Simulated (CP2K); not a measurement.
# C3H3F (SMILES FC1C=C1): a chain of runs, part 2 of 2

CP2K 2026.2. The steps go on from the part before.

## Step 3: Vibrational wavenumbers at IPEA1-xTB (run 2)

molecule.xyz

```xyz
7

F      7.985294     7.987685     9.465075
C      8.995516     8.824667     8.993281
C      9.708402     9.665119     9.984169
C     10.361276     8.622136     9.531892
H      8.758751     9.115621     7.980698
H      9.633078    10.518282    10.615863
H     11.216398     7.988729     9.519067
```

run.inp

```
&FORCE_EVAL
 METHOD Quickstep
 &DFT
  &QS
   METHOD XTB
   EPS_DEFAULT 1.0E-10
   &XTB
    GFN_TYPE TBLITE
    &TBLITE
     METHOD IPEA1
    &END TBLITE
    CHECK_ATOMIC_CHARGES F
   &END XTB
  &END QS
  &POISSON
   PERIODIC NONE
   POISSON_SOLVER ANALYTIC
  &END POISSON
  &SCF
   SCF_GUESS ATOMIC
   EPS_SCF 1.0E-08
   MAX_SCF 150
   ADDED_MOS 4
   &DIAGONALIZATION
    ALGORITHM STANDARD
   &END DIAGONALIZATION
   &MIXING
    METHOD DIRECT_P_MIXING
    ALPHA 0.4
   &END MIXING
   &SMEAR ON
    METHOD FERMI_DIRAC
    ELECTRONIC_TEMPERATURE [K] 300
   &END SMEAR
  &END SCF
  # extra output
  &PRINT
   &MOMENTS
    PERIODIC F
    REFERENCE COM
    MAX_MOMENT 1
   &END MOMENTS
   &MULLIKEN OFF
   &END MULLIKEN
   &HIRSHFELD OFF
   &END HIRSHFELD
  &END PRINT
 &END DFT
 &SUBSYS
  &CELL
   ABC 19.2 18.5 18.6
   PERIODIC NONE
  &END CELL
  &TOPOLOGY
   COORD_FILE_NAME molecule.xyz
   COORD_FILE_FORMAT XYZ
   &CENTER_COORDINATES
   &END CENTER_COORDINATES
  &END TOPOLOGY
 &END SUBSYS
&END FORCE_EVAL

&VIBRATIONAL_ANALYSIS
 DX 0.005
 INTENSITIES T
 NPROC_REP 1
 # extra output
 &PRINT
  &PROGRAM_RUN_INFO ON
  &END PROGRAM_RUN_INFO
 &END PRINT
&END VIBRATIONAL_ANALYSIS

&GLOBAL
 PROJECT run
 RUN_TYPE VIBRATIONAL_ANALYSIS
 PRINT_LEVEL LOW
&END GLOBAL
```

The run is started by

```bash
$ OMP_NUM_THREADS=1 cp2k.psmp -i run.inp > run.out 2>&1
```

What it wrote:

```text
CP2K| version string:                                       CP2K version 2026.2
 CP2K| Input file name                                                   run.inp

 GLOBAL| Basis set file name                                           BASIS_SET
 GLOBAL| Potential file name                                           POTENTIAL
 GLOBAL| Coordinate file name                                       molecule.xyz
 GLOBAL| Method name                                                        CP2K
 GLOBAL| Project name                                                        run
 GLOBAL| Run type                                           VIBRATIONAL_ANALYSIS
 GLOBAL| FFT library                                                       FFTW3
 GLOBAL| Diagonalization library                                       ScaLAPACK
 GLOBAL| Global print level                                                  LOW
 GLOBAL| Total number of message passing processes                             1
 GLOBAL| Number of threads for this process                                    1
 GLOBAL| CPU model name                                                  UNKNOWN

 GENERATE|  Preliminary Number of Bonds generated:                             0
 GENERATE|  Achieved consistency in connectivity generation.

                  #####   #####        #     #   #     #       #
                 #     # #     #      #    ##### #     #   # #####  ####
                 #     # #           #       #   ###   #       #   #    #
                 #     #  #####     #        #   #  #  #   #   #   ######
                 #   # #       #   #         #   #   # #   #   #   #
                 #    #  #     #  #          #   #  #  # # #   #    #   #
                  #### #  #####  #           #   ###   ##  #   #     ###

                                   IPEA1-xTB
                                 Version 0.0

 TOTAL NUMBERS AND MAXIMUM NUMBERS

  Total number of            - Atomic kinds:                                   3
                             - Atoms:                                          7
                             - Shell sets:                                    18
                             - Shells:                                        18
                             - Primitive Cartesian functions:                117
                             - Cartesian basis functions:                     26
                             - Spherical basis functions:                     26

  Maximum angular momentum of the orbital basis functions:                     1

 SCF PARAMETERS         Density guess:                                    ATOMIC
                        --------------------------------------------------------
                        max_scf:                                             150
                        max_scf_history:                                       0
                        max_diis:                                              4
                        --------------------------------------------------------
                        eps_scf:                                        1.00E-08
                        eps_scf_history:                                0.00E+00
                        eps_diis:                                       1.00E-01
                        eps_eigval:                                     1.00E-05
                        --------------------------------------------------------
                        level_shift [a.u.]:                             0.000000
                        added MOs                                        15    0
                        --------------------------------------------------------
                        Mixing method:                           DIRECT_P_MIXING
                        --------------------------------------------------------
                        Smear method:                                FERMI_DIRAC
                        Electronic temperature [K]:                        300.0
                        Electronic temperature [a.u.]:                  9.50E-04
                        Accuracy threshold:                             1.00E-10
                        --------------------------------------------------------
                        No outer SCF

 *******************************************************************************
 *******************************************************************************
 **                                                                           **
 **  #  #   #    #                  #     #                      ##           **
 **  #  #        ###   # ##   ###  ####         ##   # #    ###   #           **
 **  #  #   #    #  #  ##    #  #   #     #    #  #  ## #  #  #   #           **
 **   ##    #    #  #  #     # ##   #     #    #  #  #  #  # ##   #           **
 **   ##    #    ###   #      # #    ##   #     ##   #  #   # #  ###          **
 **                                                                           **
 **   ##               ##                 #                                   **
 **  #  #  # #    ###   #    #  #   ###         ###                           **
 **  #  #  ## #  #  #   #    #  #  ##     #    ##                             **
 **                           ##                                              **
 **                                       2008 - 2015                         **
 *******************************************************************************
 *******************************************************************************

  (   0 :    0,   0)

[... 11 lines left out ...]
  Dipole moment [Debye]
[... 11 lines left out ...]
  Dipole moment [Debye]
[... 11 lines left out ...]
  Dipole moment [Debye]
[... 11 lines left out ...]
  Dipole moment [Debye]
[... 11 lines left out ...]
  Dipole moment [Debye]
[... 11 lines left out ...]
  Dipole moment [Debye]
[... 11 lines left out ...]
  Dipole moment [Debye]
[... 11 lines left out ...]
  Dipole moment [Debye]
[... 11 lines left out ...]
  Dipole moment [Debye]
[... 11 lines left out ...]
  Dipole moment [Debye]
[... 11 lines left out ...]
  Dipole moment [Debye]
[... 11 lines left out ...]
  Dipole moment [Debye]
[... 11 lines left out ...]
  Dipole moment [Debye]
[... 11 lines left out ...]
  Dipole moment [Debye]
[... 11 lines left out ...]
  Dipole moment [Debye]
[... 11 lines left out ...]
  Dipole moment [Debye]
[... 11 lines left out ...]
  Dipole moment [Debye]
[... 11 lines left out ...]
  Dipole moment [Debye]
[... 11 lines left out ...]
  Dipole moment [Debye]
[... 11 lines left out ...]
  Dipole moment [Debye]
[... 11 lines left out ...]
  Dipole moment [Debye]
[... 11 lines left out ...]
  Dipole moment [Debye]
[... 11 lines left out ...]
  Dipole moment [Debye]
[... 11 lines left out ...]
  Dipole moment [Debye]
[... 11 lines left out ...]
  Dipole moment [Debye]
[... 11 lines left out ...]
  Dipole moment [Debye]
[... 11 lines left out ...]
  Dipole moment [Debye]
[... 11 lines left out ...]
  Dipole moment [Debye]
[... 11 lines left out ...]
  Dipole moment [Debye]
[... 11 lines left out ...]
  Dipole moment [Debye]
[... 11 lines left out ...]
  Dipole moment [Debye]
[... 11 lines left out ...]
  Dipole moment [Debye]
[... 11 lines left out ...]
  Dipole moment [Debye]
[... 11 lines left out ...]
  Dipole moment [Debye]
[... 11 lines left out ...]
  Dipole moment [Debye]
[... 11 lines left out ...]
  Dipole moment [Debye]
[... 11 lines left out ...]
  Dipole moment [Debye]
[... 11 lines left out ...]
  Dipole moment [Debye]
[... 11 lines left out ...]
  Dipole moment [Debye]
[... 11 lines left out ...]
  Dipole moment [Debye]
[... 11 lines left out ...]
  Dipole moment [Debye]
[... 11 lines left out ...]
  Dipole moment [Debye]
[... 66 lines left out ...]
 VIB| Hessian in cartesian coordinates (mass weighted)
[... 82 lines left out ...]
                  16            17            18            19            20
     1 F   -5.493515E-02 -1.675853E-02  1.809058E-03 -4.928908E-03  1.036496E-04
     2 F   -5.408949E-02 -6.502175E-02 -3.584514E-03 -6.260971E-03 -1.659186E-04
     3 F    4.542482E-02  1.257411E-01  1.087774E-02  7.322678E-03 -7.154167E-05
[... 17 lines of this table left out ...]
    21 H    8.528014E-02  5.813701E-03  9.784825E-04  3.001718E-03 -9.996372E-03

                  21
     1 F    5.423784E-05
     2 F    3.342642E-04
     3 F   -6.926140E-04
     4 C   -1.710848E-02
     5 C   -3.269615E-03
     6 C   -1.715217E-02
     7 C   -2.808322E-02
     8 C    1.911519E-01
     9 C    1.344210E-01
    10 C    1.833606E-01
    11 C   -1.467818E-01
    12 C   -1.214179E-02
    13 H    4.313757E-03
    14 H   -7.478305E-03
    15 H    2.346905E-02
    16 H    5.151539E-02
    17 H   -5.350932E-01
    18 H   -3.942949E-01
    19 H   -5.330211E-01
    20 H    3.992343E-01
    21 H    1.094446E-02

 VIB| Frequencies after removal of the rotations and translations

 VIB| Internal  Low frequencies ---
 VIB|  5.0064812E+00  5.4712284E+00  1.2942097E+01  1.3383021E+01  2.0383950E+01
 VIB|  2.0439777E+01  2.2697102E+01  2.4054615E+01  2.6315959E+01  3.7838545E+01
 VIB|  4.3611987E+01  7.7136287E+01  2.6996507E+02  2.9403796E+02  2.9793774E+02
 VIB| No Raman intensities available. Check input

 VIB|                        NORMAL MODES - CARTESIAN DISPLACEMENTS
 VIB|
 VIB|                         1                    2                    3
 VIB|Frequency (cm^-1)  4.9107816256E+02    5.1336558460E+02    7.8956275389E+02
 VIB|IR int (KM/Mole)   1.1946117717E+00    7.0503264918E+00    9.2576534272E+00
 VIB|Red.Masses (a.u.)  3.5526581713E+00    4.2198052201E+00    1.3971823509E+00
 VIB|Frc consts (a.u.)  3.2422471108E-02    4.2085970980E-02    3.2962325384E-02
  ATOM  EL               X     Y     Z       X     Y     Z       X     Y     Z
     1  F               0.10 -0.16 -0.07   -0.25 -0.10 -0.13   -0.07 -0.05  0.01
     2  C              -0.12  0.19  0.08   -0.00 -0.11  0.25    0.03  0.02 -0.01
     3  C               0.16  0.16 -0.05    0.16  0.10 -0.01    0.06  0.06 -0.05
     4  C              -0.19 -0.11  0.07    0.16  0.11 -0.01    0.06  0.06 -0.05
     5  H              -0.09  0.15  0.07    0.08 -0.05  0.23   -0.03 -0.02  0.00
     6  H               0.50  0.30 -0.19    0.37  0.34 -0.30   -0.20 -0.40  0.54
     7  H              -0.42 -0.43  0.14    0.36  0.37 -0.29   -0.23 -0.35  0.55

 VIB|                         4                    5                    6
 VIB|Frequency (cm^-1)  8.0289990014E+02    9.9089697664E+02    9.9225296034E+02
 VIB|IR int (KM/Mole)   3.9188998552E-02    1.1666832105E+00    1.4276642837E+02
 VIB|Red.Masses (a.u.)  1.4554903872E+00    1.5629289604E+00    6.1932817697E+00
 VIB|Frc consts (a.u.)  3.5507786028E-02    5.8074795617E-02    2.3075817232E-01
  ATOM  EL               X     Y     Z       X     Y     Z       X     Y     Z
     1  F               0.00 -0.00 -0.00   -0.00  0.01  0.00   -0.22 -0.20  0.14
     2  C               0.00 -0.00 -0.00    0.08 -0.12 -0.05    0.25  0.31 -0.34
     3  C               0.05  0.08 -0.10   -0.02  0.08  0.08    0.05 -0.02  0.11
     4  C              -0.06 -0.08  0.11   -0.08  0.09 -0.01    0.04 -0.01  0.11
     5  H               0.02 -0.02 -0.01    0.19 -0.30 -0.13    0.00  0.13 -0.29
     6  H              -0.22 -0.40  0.52    0.56 -0.02  0.29   -0.09  0.32 -0.38
     7  H               0.25  0.35 -0.54   -0.37 -0.30 -0.43    0.08  0.06 -0.49

 VIB|                         7                    8                    9
 VIB|Frequency (cm^-1)  1.0456095200E+03    1.0764243990E+03    1.1258847270E+03
 VIB|IR int (KM/Mole)   3.0200526311E+00    5.2945865181E-03    2.2729646446E+00
 VIB|Red.Masses (a.u.)  1.0998290507E+00    1.3191793756E+00    2.7412154171E+00
 VIB|Frc consts (a.u.)  4.5504640664E-02    5.7844538986E-02    1.3149900486E-01
  ATOM  EL               X     Y     Z       X     Y     Z       X     Y     Z
     1  F               0.01  0.01 -0.01    0.00 -0.00 -0.00    0.00 -0.01 -0.00
     2  C               0.04 -0.01  0.07   -0.04  0.06  0.03   -0.11  0.18  0.08
     3  C               0.01  0.02 -0.00    0.07 -0.00  0.08   -0.16 -0.11 -0.13
     4  C               0.02 -0.00 -0.01   -0.06 -0.02 -0.08    0.21  0.02  0.10
     5  H               0.09  0.03  0.07    0.45 -0.72 -0.31    0.30 -0.48 -0.21
     6  H              -0.66  0.10 -0.20   -0.27  0.03 -0.02    0.43 -0.20  0.08
     7  H              -0.32 -0.45 -0.43    0.11  0.21  0.12   -0.09 -0.35 -0.33

 VIB|                        10                   11                   12
 VIB|Frequency (cm^-1)  1.3500552472E+03    1.4493966889E+03    1.9275856888E+03
 VIB|IR int (KM/Mole)   2.5462383228E+01    2.1147652262E+01    1.2775912667E+01
 VIB|Red.Masses (a.u.)  4.7054688439E+00    1.1766573201E+00    5.6602829778E+00
 VIB|Frc consts (a.u.)  3.2456181947E-01    9.3544008362E-02    7.9589719666E-01
  ATOM  EL               X     Y     Z       X     Y     Z       X     Y     Z
     1  F               0.03  0.03 -0.02   -0.00 -0.02  0.03    0.00 -0.00  0.01
     2  C              -0.34 -0.11 -0.23   -0.09 -0.04 -0.04   -0.12 -0.04 -0.09
     3  C               0.24 -0.03  0.12    0.03 -0.01 -0.01   -0.18  0.36  0.18
     4  C               0.14  0.13  0.19   -0.00  0.03  0.01    0.26 -0.34 -0.12
     5  H              -0.61 -0.29 -0.22    0.82  0.55 -0.07    0.07  0.10 -0.13
     6  H              -0.27  0.07 -0.07   -0.00 -0.02 -0.01   -0.01  0.42  0.31
     7  H              -0.10 -0.20 -0.18   -0.02  0.01  0.01    0.43 -0.29  0.00

 VIB|                        13                   14                   15
 VIB|Frequency (cm^-1)  3.6061029323E+03    3.7634489651E+03    3.7883237532E+03
 VIB|IR int (KM/Mole)   8.6818369419E+00    5.2864451815E-01    2.4838596376E-01
 VIB|Red.Masses (a.u.)  1.0782805781E+00    1.0828055749E+00    1.1223865975E+00
 VIB|Frc consts (a.u.)  5.3063936640E-01    5.8038207402E-01    6.0957632468E-01
  ATOM  EL               X     Y     Z       X     Y     Z       X     Y     Z
     1  F               0.00  0.00 -0.00   -0.00  0.00  0.00    0.00  0.00 -0.00
     2  C              -0.02  0.02 -0.07    0.00 -0.00 -0.00   -0.01 -0.00 -0.01
     3  C              -0.00  0.00 -0.00    0.01 -0.05 -0.03   -0.01  0.06  0.04
     4  C              -0.00 -0.00 -0.00    0.05 -0.04 -0.00    0.06 -0.04 -0.00
     5  H               0.21 -0.27  0.93    0.00 -0.00 -0.00    0.00 -0.01  0.02
     6  H              -0.00  0.02  0.01   -0.05  0.57  0.42    0.05 -0.56 -0.42
     7  H               0.02 -0.01 -0.00   -0.57  0.42  0.01   -0.56  0.42  0.01

 MEMORY| Estimated peak process memory [MiB]                                 152

 -------------------------------------------------------------------------------
 -                                                                             -
 -                                T I M I N G                                  -
 -                                                                             -
 -------------------------------------------------------------------------------
 SUBROUTINE                       CALLS  ASD         SELF TIME        TOTAL TIME
                                MAXIMUM       AVERAGE  MAXIMUM  AVERAGE  MAXIMUM
 CP2K                                 1  1.0    0.002    0.002    0.698    0.698
 vb_anal                              1  2.0    0.676    0.676    0.690    0.690
 -------------------------------------------------------------------------------

 -------------------------------------------------------------------------------
```

Wall time 0.91 s (1 thread of Arm Neoverse V2, shared host).

## Step 4: Summary of results

This closing draws on all 2 parts.

| quantity | value |
| --- | --- |
| run 1, IPEA1-xTB: total energy at the end | -14.18180 Eh |
| run 1, IPEA1-xTB: dipole moment (from atomic charges alone) | 2.30 D |
| run 2, IPEA1-xTB: lowest harmonic wavenumber | 491 cm⁻¹ |
| run 2, IPEA1-xTB: highest harmonic wavenumber | 3788 cm⁻¹ |
| run 2, IPEA1-xTB: zero-point energy | 141.8 kJ/mol |

In words: The dipole (run 1, IPEA1-xTB) comes from point charges on the atoms alone, without atomic dipoles, so it is partial. The optimisation (run 1, IPEA1-xTB) took 13 steps and changed the energy by -0.004 eV. All 15 modes (run 2, IPEA1-xTB) are real, so the shape is a minimum at this level.
